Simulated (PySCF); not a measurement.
Molecule: `FC1CC1`, C₃H₅F.

Atom-mapped SMILES (the numbers label the heavy atoms): `[F:1][CH:2]1[CH2:3][CH2:4]1`. Hydrogens are named by the atom that carries them. Ha(C3), Ha(C4) are cis to F1 on the ring; Hb(C3), Hb(C4) are trans to F1 on the ring.

Geometry PBE0-D3(BJ)/def2-SVP throughout; GIAO in PySCF 2.14, gas phase, one conformer, non-relativistic; equivalent atoms averaged; basis pcSseg-2.

For orientation, LC-wPBE gives these absolute shieldings σ: F1 420.0, C2 116.2, C3/C4 180.5, H(C2) 26.97, Ha(C3)/Ha(C4) 30.46, Hb(C3)/Hb(C4) 30.81 ppm.

A run gave: F1 412.2, C2 111.1, C3/C4 175.6, H(C2) 26.95, Ha(C3)/Ha(C4) 30.53, Hb(C3)/Hb(C4) 30.85 ppm (absolute shieldings σ).

Question: Which functional was used in that run?
A. CAM-B3LYP
B. B97-D
C. BP86
D. BLYP

Answer: A. F1 tells them apart best: CAM-B3LYP gives 412.2, B97-D gives 397.9, BLYP gives 391.6, BP86 gives 396.1 ppm.

Cost: 5 timed runs behind this (inputs of 9 atoms) needed 13 to 18 s of wall time each (median 16 s), on one thread of Arm Neoverse V2. The hosts were shared, so the times are rough.
